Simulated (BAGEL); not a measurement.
# HBS (hydrogen boron sulfide) at RI-MP2/def2-TZVPPD (density fitting with cc-pvqz-jkfit)

What is the energy change on altering one bond length of HBS (hydrogen boron sulfide) at RI-MP2/def2-TZVPPD (density fitting with cc-pvqz-jkfit)? 

The results are computed with BAGEL 1.2.2.

3 further runs of the same task are left out: 3 set aside as unsound or not needed.

## Step 1: The molecule

The species is HBS (3 atoms), meant as a singlet with charge 0. As SMILES, `B=S`. The shape is that of a PBE0-D4/def2-TZVP optimisation.

Bond lengths: B1–S2 1.598 Å, B1–H3 1.175 Å. Angles: S2–B1–H3 180.0°.

## Step 2: The energy at RI-MP2/def2-TZVPPD (density fitting with cc-pvqz-jkfit)

Input file input.json:

```json
{ "bagel" : [

{
  "title" : "molecule",
  "basis" : "def2-tzvppd.json",
  "df_basis" : "cc-pvqz-jkfit",
  "angstrom" : "true",
  "geometry" : [
    { "atom" : "B", "xyz" : [   -0.038660,   -0.014560,    0.134750 ] },
    { "atom" : "S", "xyz" : [    0.399170,    0.147640,   -1.393290 ] },
    { "atom" : "H", "xyz" : [   -0.360510,   -0.133080,    1.258530 ] }
  ]
},
{
  "title" : "hf"
},
{
  "title" : "mp2",
  "ncore" : 6
}

]}
```

The basis set def2-TZVPPD is read from a file made from the Basis Set Exchange's data (not shown).

On the command line:

```bash
BAGEL_NUM_THREADS=1 BAGEL input.json > input.out
```

Output:

```text
* using 1 threads per process

  ===============================================================
  ===============================================================

  *** Geometry ***

  { "atom" : "B", "xyz" : [     -0.073057,     -0.027514,      0.254641 ] },
  { "atom" : "S", "xyz" : [      0.754322,      0.278999,     -2.632937 ] },
  { "atom" : "H", "xyz" : [     -0.681265,     -0.251485,      2.378277 ] },

  Number of auxiliary basis functions:      305

  Since a DF basis is specified, we compute 2- and 3-index integrals:
    o Being stored without compression. Storage requirement is 0.027 GB

  Number of basis functions:      105
  Number of electrons      :       22

    * METHOD: MOLECULE                             0.09

  *** RHF ***

  === Nuclear Repulsion ===
    31.8010848270

      * DIIS with orbital gradients will be used.

  === RHF iteration (def2-tzvppd.json) ===
      0       -422.76863237          0.01195747           0.02
      1       -422.81321977          0.00694758           0.03
      2       -422.82941987          0.00151124           0.03
      3       -422.83037340          0.00030199           0.03
      4       -422.83040776          0.00005443           0.02
      5       -422.83041017          0.00001836           0.02
      6       -422.83041050          0.00000435           0.02
      7       -422.83041052          0.00000078           0.02
      8       -422.83041052          0.00000016           0.02
      9       -422.83041052          0.00000008           0.02
     10       -422.83041052          0.00000002           0.03
     11       -422.83041052          0.00000000           0.02
    * SCF iteration converged.

    * Permanent dipole moment:
           (    0.215879,     0.079969,    -0.753430) a.u.

    * METHOD: HF                                   0.39

  *** RHF ***

  === Nuclear Repulsion ===
    31.8010848270

      * DIIS with orbital gradients will be used.

  === RHF iteration (def2-tzvppd.json) ===
      0       -422.83041052          0.00000000           0.02
    * SCF iteration converged.

    * Permanent dipole moment:
           (    0.215879,     0.079969,    -0.753430) a.u.

  === DF-MP2 calculation ===

    * freezing 6 orbitals
    * 3-index integral transformation done
    * assembly done

      MP2 correlation energy:   -0.2632229244      0.01

      MP2 total energy:       -423.0936334411

    * METHOD: MP2                                  0.06

  ===============================================================
```

It took 0.7 s on 1 thread of Arm Neoverse V2, shared host.

## Step 3: The distorted shape

Input file job.json:

```json
{ "bagel" : [

{
  "title" : "molecule",
  "basis" : "def2-tzvppd.json",
  "df_basis" : "cc-pvqz-jkfit",
  "angstrom" : true,
  "geometry" : [
    { "atom" : "B", "xyz" : [       0.009618,       0.003218,      -0.033820 ] },
    { "atom" : "S", "xyz" : [       0.447448,       0.165418,      -1.561860 ] },
    { "atom" : "H", "xyz" : [      -0.360510,      -0.133080,       1.258530 ] }
  ]
},

{
  "title" : "hf"
},

{
  "title" : "mp2",
  "ncore" : 6
}

]}
```

The basis set def2-TZVPPD is read from a file made from the Basis Set Exchange's data (not shown).

On the command line:

```bash
BAGEL_NUM_THREADS=1 BAGEL job.json > job.out
```

Output:

```text
* using 1 threads per process

  ===============================================================
  ===============================================================

  *** Geometry ***

  { "atom" : "B", "xyz" : [      0.018175,      0.006081,     -0.063911 ] },
  { "atom" : "S", "xyz" : [      0.845554,      0.312595,     -2.951488 ] },
  { "atom" : "H", "xyz" : [     -0.681265,     -0.251485,      2.378277 ] },

  Number of auxiliary basis functions:      305

  Since a DF basis is specified, we compute 2- and 3-index integrals:
    o Being stored without compression. Storage requirement is 0.027 GB

  Number of basis functions:      105
  Number of electrons      :       22

    * METHOD: MOLECULE                             0.09

  *** RHF ***

  === Nuclear Repulsion ===
    31.3248548101

      * DIIS with orbital gradients will be used.

  === RHF iteration (def2-tzvppd.json) ===
      0       -422.74815225          0.01219525           0.03
      1       -422.79637583          0.00739208           0.03
      2       -422.81564242          0.00150445           0.03
      3       -422.81670781          0.00032857           0.03
      4       -422.81675449          0.00006621           0.03
      5       -422.81675825          0.00002226           0.03
      6       -422.81675875          0.00000476           0.03
      7       -422.81675877          0.00000088           0.03
      8       -422.81675878          0.00000022           0.03
      9       -422.81675878          0.00000011           0.03
     10       -422.81675878          0.00000003           0.03
     11       -422.81675878          0.00000001           0.03
    * SCF iteration converged.

    * Permanent dipole moment:
           (    0.206011,     0.076302,    -0.718998) a.u.

    * METHOD: HF                                   0.40

  *** RHF ***

  === Nuclear Repulsion ===
    31.3248548101

      * DIIS with orbital gradients will be used.

  === RHF iteration (def2-tzvppd.json) ===
      0       -422.81675878          0.00000000           0.02
    * SCF iteration converged.

    * Permanent dipole moment:
           (    0.206011,     0.076302,    -0.718998) a.u.

  === DF-MP2 calculation ===

    * freezing 6 orbitals
    * 3-index integral transformation done
    * assembly done

      MP2 correlation energy:   -0.2643964305      0.01

      MP2 total energy:       -423.0811552056

    * METHOD: MP2                                  0.07

  ===============================================================
```

It took 0.72 s on 1 thread of Arm Neoverse V2, shared host.

## Step 4: Results

At RI-MP2/def2-TZVPPD (density fitting with cc-pvqz-jkfit), 6 core orbitals frozen:

| quantity | value |
| --- | --- |
| first shape: total energy | -423.09363 Eh |
| first shape: correlation energy (6 core orbitals frozen) | -263.2 mEh |
| distorted shape: total energy | -423.08116 Eh |
| distorted shape: correlation energy (6 core orbitals frozen) | -264.4 mEh |
| energy change with the B1–H3 bond stretched from 1.175 to 1.351 Å | 0.340 eV |

In words: With the B1–H3 bond stretched from 1.175 to 1.351 Å the energy rises by 0.34 eV (7.8 kcal/mol). The first shape isn't relaxed at this level, so the change isn't measured from a minimum.
